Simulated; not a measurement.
# Nudged elastic band run: C$_{4}$H$_{3}$NO

input.yaml

```yaml
crystal:
  periodic: [false, false, false]
  atoms:
    - { symbol: "N", position_ang: [1.297255, -2.51266, 0.021354] }
    - { symbol: C, position_ang: [0.693277, -1.310356, -0.038416] }
    - { symbol: C, position_ang: [0.13057, -0.229789, -0.027821] }
    - { symbol: C, position_ang: [-0.494241, 0.980402, -0.026726] }
    - { symbol: C, position_ang: [-1.059282, 2.055203, 0.007356] }
    - { symbol: O, position_ang: [-1.632159, 3.232831, -0.098598] }
    - { symbol: H, position_ang: [2.308445, -2.502728, -0.065052] }
    - { symbol: H, position_ang: [0.876893, -3.245001, -0.541656] }
    - { symbol: H, position_ang: [-2.032259, 3.485698, 0.75246] }
basis:
  gaussian: { orbitals: "6-31G*" }
hamiltonian:
  xc: b3lyp
  dispersion: d4
neb:
  order_check: false
  images: 9
  f_tol: 0.05
  max_iterations: 60
  final_atoms:
    - { symbol: "N", position_ang: [1.38052659, -2.45327716, -0.32765579] }
    - { symbol: C, position_ang: [0.73444548, -1.27919666, -0.19920157] }
    - { symbol: C, position_ang: [0.16309176, -0.20406524, -0.14858784] }
    - { symbol: C, position_ang: [-0.47887102, 0.9953617, -0.08246006] }
    - { symbol: C, position_ang: [-1.06016654, 2.05803614, 0.01100377] }
    - { symbol: O, position_ang: [-1.65326181, 3.22973317, -0.03610677] }
    - { symbol: H, position_ang: [2.24063947, -2.54729866, 0.20271462] }
    - { symbol: H, position_ang: [0.80358277, -3.28609061, -0.26856572] }
    - { symbol: H, position_ang: [-2.04148771, 3.44039733, 0.83176037] }
  initial_path:
    images:
      - { positions_ang: [[1.297255, -2.51266, 0.021354], [0.693277, -1.310356, -0.038416], [0.13057, -0.229789, -0.027821], [-0.494241, 0.980402, -0.026726], [-1.059282, 2.055203, 0.007356], [-1.632159, 3.232831, -0.098598], [2.308445, -2.502728, -0.065052], [0.876893, -3.245001, -0.541656], [-2.032259, 3.485698, 0.75246]] }
      - { positions_ang: [[1.34914661, -2.55799491, -0.02913861], [0.72193939, -1.32715418, -0.06898092], [0.1569269, -0.24799874, -0.05503523], [-0.46696029, 0.99280652, -0.02954066], [-1.04136184, 2.06357587, -0.00182097], [-1.62474967, 3.24434264, -0.07119825], [2.3490823, -2.53423085, -0.03962462], [0.74058, -3.1169088, -0.46489824], [-2.09610442, 3.43716244, 0.74313851]] }
      - { positions_ang: [[1.40103823, -2.60332982, -0.07963123], [0.75060179, -1.34395235, -0.09954584], [0.18328381, -0.26620847, -0.08224946], [-0.43967957, 1.00521104, -0.03235531], [-1.02344167, 2.07194875, -0.01099794], [-1.61734035, 3.25585428, -0.04379851], [2.38971961, -2.5657337, -0.01419725], [0.604267, -2.98881659, -0.38814048], [-2.15994984, 3.38862687, 0.73381702]] }
      - { positions_ang: [[1.45292984, -2.64866473, -0.13012384], [0.77926418, -1.36075053, -0.13011076], [0.20964071, -0.28441821, -0.10946369], [-0.41239886, 1.01761556, -0.03516997], [-1.00552151, 2.08032162, -0.02017491], [-1.60993102, 3.26736592, -0.01639876], [2.43035691, -2.59723655, 0.01123013], [0.467954, -2.86072439, -0.31138273], [-2.22379526, 3.34009131, 0.72449553]] }
      - { positions_ang: [[1.50482145, -2.69399964, -0.18061645], [0.80792658, -1.37754871, -0.16067569], [0.23599762, -0.30262795, -0.13667792], [-0.38511814, 1.03002008, -0.03798462], [-0.98760135, 2.08869449, -0.02935187], [-1.6025217, 3.27887756, 0.01100098], [2.47099422, -2.6287394, 0.03665751], [0.331641, -2.73263219, -0.23462497], [-2.28764068, 3.29155574, 0.71517404]] }
      - { positions_ang: [[1.55671307, -2.73933455, -0.23110907], [0.83658897, -1.39434688, -0.19124061], [0.26235452, -0.32083768, -0.16389216], [-0.35783743, 1.04242461, -0.04079928], [-0.96968118, 2.09706737, -0.03852884], [-1.59511237, 3.2903892, 0.03840073], [2.51163152, -2.66024225, 0.06208489], [0.195328, -2.60453998, -0.15786721], [-2.3514861, 3.24302018, 0.70585255]] }
      - { positions_ang: [[1.52147577, -2.68212308, -0.25041841], [0.81616027, -1.37131684, -0.1928328], [0.24250197, -0.2974832, -0.16083129], [-0.38204414, 1.03301203, -0.04913143], [-0.98777825, 2.08926112, -0.02862232], [-1.60674226, 3.27825799, 0.02349923], [2.45743311, -2.63765353, 0.09021083], [0.31697895, -2.74085011, -0.18000691], [-2.28948642, 3.28249561, 0.73103411]] }
      - { positions_ang: [[1.48623848, -2.6249116, -0.26972776], [0.79573157, -1.34828679, -0.19442499], [0.22264942, -0.27412871, -0.15777043], [-0.40625086, 1.02359945, -0.05746359], [-1.00587532, 2.08145487, -0.0187158], [-1.61837214, 3.26612679, 0.00859773], [2.4032347, -2.61506481, 0.11833678], [0.43862991, -2.87716023, -0.20214662], [-2.22748674, 3.32197104, 0.75621567]] }
      - { positions_ang: [[1.45100118, -2.56770012, -0.2890371], [0.77530288, -1.32525675, -0.19601718], [0.20279687, -0.25077422, -0.15470957], [-0.43045758, 1.01418687, -0.06579575], [-1.0239724, 2.07364863, -0.00880928], [-1.63000203, 3.25399558, -0.00630377], [2.34903629, -2.59247609, 0.14646273], [0.56028086, -3.01347036, -0.22428632], [-2.16548707, 3.36144647, 0.78139724]] }
      - { positions_ang: [[1.41576389, -2.51048864, -0.30834645], [0.75487418, -1.30222671, -0.19760937], [0.18294431, -0.22741973, -0.15164871], [-0.4546643, 1.00477429, -0.07412791], [-1.04206947, 2.06584238, 0.00109725], [-1.64163192, 3.24186437, -0.02120527], [2.29483788, -2.56988738, 0.17458868], [0.68193182, -3.14978049, -0.24642602], [-2.10348739, 3.4009219, 0.8065788]] }
      - { positions_ang: [[1.38052659, -2.45327716, -0.32765579], [0.73444548, -1.27919666, -0.19920157], [0.16309176, -0.20406524, -0.14858784], [-0.47887102, 0.9953617, -0.08246006], [-1.06016654, 2.05803614, 0.01100377], [-1.65326181, 3.22973317, -0.03610677], [2.24063947, -2.54729866, 0.20271462], [0.80358277, -3.28609061, -0.26856572], [-2.04148771, 3.44039733, 0.83176037]] }
```

Launched with:

```bash
$ dft run input.yaml --threads 2 --pin off --max-ram 3072MiB --backend cpu --events-out ev --progress --plain --runs-dir out
```

Output, in part (warnings, iteration lines, the closing report on the highest movable image, with atoms numbered from 0):

```
NEB end point (image 0): max|allowed force component| = 1.239e-2 eV/Å (the criterion of neb.relax_end_points is 1.000e-2)
NEB end point (image 10): max|allowed force component| = 1.170e-2 eV/Å (the criterion of neb.relax_end_points is 1.000e-2)
NEB iter   1: max|band force component| = 5.946e0 eV/Å  barrier→ = 4.6470 eV  barrier← = 4.6425 eV  Δτ_max = 0.1950 Å  (425 SCF iters)
NEB iter   2: max|band force component| = 5.054e0 eV/Å  barrier→ = 2.9040 eV  barrier← = 2.8996 eV  Δτ_max = 0.2000 Å  (414 SCF iters)
NEB iter   3: max|band force component| = 3.253e0 eV/Å  barrier→ = 1.5448 eV  barrier← = 1.5403 eV  Δτ_max = 0.1958 Å  (469 SCF iters)
NEB iter   4: max|band force component| = 3.300e0 eV/Å  barrier→ = 1.2471 eV  barrier← = 1.2426 eV  Δτ_max = 0.2000 Å  (446 SCF iters)
NEB iter   5: max|band force component| = 2.328e0 eV/Å  barrier→ = 0.3628 eV  barrier← = 0.3583 eV  Δτ_max = 0.1951 Å  (459 SCF iters)
NEB iter   6: max|band force component| = 1.046e0 eV/Å  barrier→ = 0.1610 eV  barrier← = 0.1565 eV  Δτ_max = 0.1969 Å  (456 SCF iters)
NEB iter   7: max|band force component| = 2.197e0 eV/Å  barrier→ = 0.1282 eV  barrier← = 0.1237 eV  Δτ_max = 0.0983 Å  (446 SCF iters)
NEB iter   8: max|band force component| = 4.908e-1 eV/Å  barrier→ = 0.0479 eV  barrier← = 0.0434 eV  CI = image 2  Δτ_max = 0.1209 Å  (446 SCF iters)
NEB iter   9: max|band force component| = 3.654e-1 eV/Å  barrier→ = 0.0409 eV  barrier← = 0.0364 eV  CI = image 2  Δτ_max = 0.0534 Å  (439 SCF iters)
NEB iter  10: max|band force component| = 3.673e-1 eV/Å  barrier→ = 0.0380 eV  barrier← = 0.0335 eV  CI = image 4  Δτ_max = 0.0269 Å  (444 SCF iters)
NEB iter  11: max|band force component| = 1.924e-1 eV/Å  barrier→ = 0.0355 eV  barrier← = 0.0310 eV  CI = image 4  Δτ_max = 0.0518 Å  (455 SCF iters)
NEB iter  12: max|band force component| = 8.944e-2 eV/Å  barrier→ = 0.0353 eV  barrier← = 0.0308 eV  CI = image 4  Δτ_max = 0.0151 Å  (445 SCF iters)
NEB iter  13: max|band force component| = 4.117e-2 eV/Å  barrier→ = 0.0349 eV  barrier← = 0.0304 eV  CI = image 4  Δτ_max = 0.0071 Å  (442 SCF iters)
NEB iter  14: max|band force component| = 4.365e-2 eV/Å  barrier→ = 0.0347 eV  barrier← = 0.0302 eV  CI = image 4  Δτ_max = 0.0000 Å  (500 SCF iters)
Total energy: -7729.38589991 eV, -284.0496926557 hartree
Atom 0 at     1.323641    -2.468845    -0.146231 Å, force    -0.003682    -0.007668    -0.005356 eV/Å
Atom 1 at     0.703140    -1.291881    -0.117313 Å, force     0.017651     0.011563     0.016220 eV/Å
Atom 2 at     0.143656    -0.207457    -0.087587 Å, force    -0.015830    -0.006217    -0.012501 eV/Å
Atom 3 at    -0.482783     0.999729    -0.058159 Å, force     0.011270    -0.003483    -0.008915 eV/Å
Atom 4 at    -1.051505     2.072310    -0.000833 Å, force    -0.010086     0.006260     0.022523 eV/Å
Atom 5 at    -1.623941     3.253146    -0.075263 Å, force     0.000118     0.002269    -0.008749 eV/Å
Atom 6 at     2.291474    -2.558969     0.125482 Å, force     0.000766     0.000526     0.000323 eV/Å
Atom 7 at     0.841702    -3.309550    -0.427997 Å, force    -0.000912    -0.004336    -0.001778 eV/Å
Atom 8 at    -2.056885     3.465117     0.770803 Å, force     0.000704     0.001088    -0.001767 eV/Å
Dipole moment:     0.059840    -0.346417     0.313295 e Å
```

The forces met the threshold. The band force fell under the threshold earlier too, but the program's further tests of the path sent the band on. A vibrational analysis at the climbing image gives one clearly imaginary mode, 415i cm⁻¹: a first-order saddle point.

Final band:

```tsv
image	path coordinate (Å)	energy (kcal/mol)
0	0.00	0.0
1	0.09	0.0
2	0.18	0.3
3	0.27	0.6
4	0.36	0.8
5	0.42	0.7
6	0.48	0.5
7	0.53	0.3
8	0.59	0.2
9	0.64	0.1
10	0.70	0.1
```

Run time: 3.9 min on 2 threads of Intel(R) Xeon(R) 6975P-C (Granite Rapids), on a shared host, peak memory 0.2 GiB.
